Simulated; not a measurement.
CCSD(T) against full CI for several species

Each species is computed at the geometry given (Å), with frozen cores, in the program: RHF-CCSD(T) for singlets, UHF-CCSD(T) otherwise, and full CI in the same basis. The program picks the determinant by a search with trial CCSD, so it needn't be the lowest Hartree–Fock solution. States: HSiMg doublet A'', HBeP triplet Σ⁻ or Δ, HPB doublet A'', HB–AlH triplet Σ⁻ or Δ. Cases whose determinant has another symmetry than full CI's state, or lies over 0.5 eV above the lowest of its kind, whose (Q) step broke down or whose higher cluster runs on it stay over 0.1 eV above full CI weren't drawn.

Problem. Judging by size, spin and bonding, rank them by the size of CCSD(T)'s error in total energy against full CI in the same basis, smallest first (an estimate).
A. HSiMg, doublet, 6-31G: Si 0.000 -0.093 1.709; Mg 0.000 0.019 -2.027; H 0.000 2.146 1.271
B. HB–AlH, triplet, 6-31G: B 0.000 0.000 0.937; Al 0.000 0.000 -0.972; H 0.000 0.000 2.578; H 0.000 0.000 -2.543
C. HPB, doublet, 6-31G: B 0.000 -0.177 2.157; P 0.000 -0.004 -0.783; H 0.000 2.014 0.925
D. HBeP, triplet, 6-31G: P 0.000 0.000 -1.807; Be 0.000 0.000 0.235; H 0.000 0.000 1.572

Solution. D (13.0 meV), A (29.1 meV), B (39.5 meV), C (145.4 meV).

```csv
species,basis,correlated electrons,CCSD(T) − full CI (meV),CCSDT(Q) − full CI (meV),unpaired electrons (full CI),T1,⟨S²⟩ of the determinant
"HBeP, triplet",6-31G,8,13.0,-0.1,2.02,0.016,2.01
"HSiMg, doublet",6-31G,7,29.1,2.3,1.30,0.105,1.42
"HB–AlH, triplet",6-31G,8,39.5,1.5,2.09,0.030,2.10
"HPB, doublet",6-31G,9,145.4*,25.7,2.26,0.092,2.42
```

Unpaired electrons are Σ n²(2−n)² over natural occupations; an open shell counts its own unpaired electrons too. Frozen cores follow each run's orbitals, which moves totals by a few meV. No single determinant describes HPB, doublet well, by full CI's occupations. An asterisk marks runs whose energy the program itself flagged as in doubt.

Cost: 8 timed runs behind this (inputs of 3 to 4 atoms) needed 0.66 s to 4.8 min of wall time each (median 11 s), on one thread of Arm Neoverse V1 or Arm Neoverse V2. Launch command: `dft run in.yaml --threads 1 --pin off --events-out ev --progress --plain --max-ram 2393MiB`. The hosts were shared, so the times are rough. The program was a development build.
